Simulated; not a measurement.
C3H3F3 can be A, `F[C@H]1[C@H](F)[C@H]1F`, or B, `F/C=C(\F)CF`.

Program: an electronic-structure code. Geometries: PBE0-D4/def2-TZVP. ΔE: electronic, gas phase. CBS: MP2 limit from def2 TZ/QZ plus the TZ coupled-cluster correction, frozen cores. Functionals use def2-TZVPP. B3LYP here is the variant with VWN-RPA as its local correlation; programs differ in this. Each species was taken in one conformer, which may not be the lowest.

A:

Z-matrix (Å, degrees):
```
C
C 1 1.505
F 1 1.352 2 119.6
C 1 1.487 2 59.6 3 -106.5
H 1 1.085 2 117.0 3 143.6
F 2 1.351 1 119.6 3 -0.0
H 2 1.085 1 117.0 3 -143.6
F 4 1.356 1 120.1 2 -109.9
H 4 1.086 1 115.9 2 106.5
```

B:

Z-matrix (Å, degrees):
```
C
F 1 1.372
C 1 1.489 2 110.6
H 1 1.096 2 108.8 3 -121.0
H 1 1.096 2 108.8 3 121.0
C 3 1.321 1 125.9 2 -0.1
F 3 1.336 1 112.3 2 179.9
F 6 1.331 3 121.8 1 -180.0
H 6 1.080 3 122.8 1 -0.1
```

Q: Which is lower in electronic energy at CCSD(T)/CBS, and by how much? (Estimate.)

A: Computed: B, by 13.8 kcal/mol.

Q: Give E(B) − E(A) in kcal/mol with PBE-D4, B2PLYP, r2SCAN-D4, CCSD/def2-TZVPP, B3LYP-D4, CCSD(T)/def2-TZVPP, LDA (SPW92). (An estimate is asked.)

A: Computed: PBE-D4 -11.9, B2PLYP -14.2, r2SCAN-D4 -12.4, CCSD/def2-TZVPP -13.2, B3LYP-D4 -14.9, CCSD(T)/def2-TZVPP -13.5, LDA (SPW92) -9.2. None reverses the order clearly.

Q: Does the order hold for the free energy at 298.15 K (harmonic terms from PBE0-D4)? (Estimate.)

A: Computed: Yes: G(B) − G(A) = -14.4 kcal/mol, for one conformer each.

Largest T1 diagnostic: 0.012.

From r2SCAN to r2SCAN0 (25 % exact exchange), in def2-TZVPP and without D4, E(B) − E(A) moves by +1.5 kcal/mol. Leaving LDA and LC-ωPBE aside and taking each functional with its dispersion term where it has one, the values, not all of them listed here, spread over 6.8 kcal/mol, from BLYP-D4 to ωB97X-V. LDA lies +2.6 kcal/mol from PBE without D4.

Wall times of runs on species here (9 atoms): BLYP-D4/def2-TZVPP single point (2 runs), 1.6 s each; LC-wPBE/def2-TZVPP single point (2 runs), 1.9 s each; B3LYP-D4/def2-TZVPP single point (2 runs), 3.2 to 3.5 s each; r2SCAN-D4/def2-TZVPP single point (2 runs), 3.5 to 3.9 s each; PBE0-D4/def2-TZVP relaxation (2 runs), 18 to 21 s each; CCSD(T)/def2-TZVPP single point (2 runs), 2.5 to 2.7 min each. They ran on 4 threads of Arm Neoverse V1. The hosts were shared, and the program was a development build.
